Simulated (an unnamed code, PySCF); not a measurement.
Complex: C2H4 (SMILES C=C) (first 6 atoms) with CH2O (SMILES C=O); geometry from B3LYP-D3(BJ)/def2-TZVP, rigid monomers moved along the line of their centres of mass till C2···C7 is 3.75 Å.
(charge 0, multiplicity 1):
| atom | x (Å) | y (Å) | z (Å) |
|---|---|---|---|
| C | -0.6414 | -0.4697 | 0.3149 |
| C | 0.2091 | 0.5451 | 0.2464 |
| H | -0.3536 | -1.4234 | 0.7403 |
| H | -1.6558 | -0.3890 | -0.0569 |
| H | -0.0744 | 1.4980 | -0.1843 |
| H | 1.2247 | 0.4600 | 0.6134 |
| C | -0.0562 | 0.1595 | 3.9677 |
| O | 0.8361 | -0.5547 | 4.3324 |
| H | 0.1009 | 1.2310 | 3.7404 |
| H | -1.0919 | -0.2084 | 3.8399 |

Quantity: the interaction energy.

Counterpoise-corrected where a basis set is named; no monomer relaxation.

Cores are frozen in the correlated methods. CBS: X⁻³ extrapolation of the correlation energy, Hartree–Fock from the larger set.

Programs: unnamed code (Gaussian orbitals); PySCF for the dispersion terms.

Costs are ratios of core time to PBE/def2-TZVPPD (roughly 8 s), for whole runs (searches for the state included, and forces where a run took them) on one shared machine, so rough; each difference counts from -62.0 meV (MP2/CBS(aug-cc-pVDZ, aug-cc-pVTZ) + ΔCCSD(T)/aug-cc-pVDZ, a level with limits of its own).

```tsv
level	basis functions	cost
PBE/def2-TZVPPD	253	×1
PBE-D3(BJ)/def2-TZVPPD	253	×1
PBE0/def2-TZVPPD	253	×1
PBE0-D3(BJ)/def2-TZVPPD	253	×1
MP2/aug-cc-pVTZ	322	×1
B3LYP/def2-TZVPPD	253	×1
B3LYP-D3(BJ)/def2-TZVPPD	253	×1
r2SCAN/def2-TZVPPD	253	×1
r2SCAN-D3(BJ)/def2-TZVPPD	253	×1
wB97X-V/def2-TZVPPD	253	×2
wB97M-V/def2-TZVPPD	253	×3
CCSD(T)/aug-cc-pVDZ	146	×10
```

Each difference (meV): PBE/def2-TZVPPD 17.1; PBE-D3(BJ)/def2-TZVPPD -14.8; PBE0/def2-TZVPPD 19.3; PBE0-D3(BJ)/def2-TZVPPD -12.7; MP2/aug-cc-pVTZ -1.5; B3LYP/def2-TZVPPD 39.9; B3LYP-D3(BJ)/def2-TZVPPD -6.7; r2SCAN/def2-TZVPPD 5.8; r2SCAN-D3(BJ)/def2-TZVPPD -10.4; wB97X-V/def2-TZVPPD -4.2; wB97M-V/def2-TZVPPD -1.4; CCSD(T)/aug-cc-pVDZ 6.4.

The unnamed code is a first-principles code.
